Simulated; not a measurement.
Input for the program: R-MP2/cc-pV(T+d)Z on SiH4 (SMILES [SiH4]). Files ending in .json are basis or fitting sets from the Basis Set Exchange.

Input:
```yaml
crystal:
  periodic: [false, false, false]
  atoms:
    - {symbol: Si, position_ang: [0.00000000, -0.00000000, -0.00000000]}
    - {symbol: H, position_ang: [-0.18364073, -1.14634888, -0.91835620]}
    - {symbol: H, position_ang: [-0.73864197, 1.17247397, -0.52050995]}
    - {symbol: H, position_ang: [1.44017280, 0.32787109, 0.09808491]}
    - {symbol: H, position_ang: [-0.51789009, -0.35399618, 1.34078124]}
basis:
  gaussian:
    orbitals: cc-pV_T+d_Z.json
magnetization: {spin_polarized: false}
correlation: {method: mp2, electrons: outside_noble_gas}
accuracy: high
relax: {f_tol: 0.0005, max_steps: 60}
scf: {lower_state_search: off}
output: {forces: true}
```

**Question.** What total energy does the run end on?

**Answer.** -291.4066 hartree.

**Question.** How many basis functions does it have, and what does it roughly cost on one machine?

**Answer.** 95 functions; roughly 22 core-seconds.
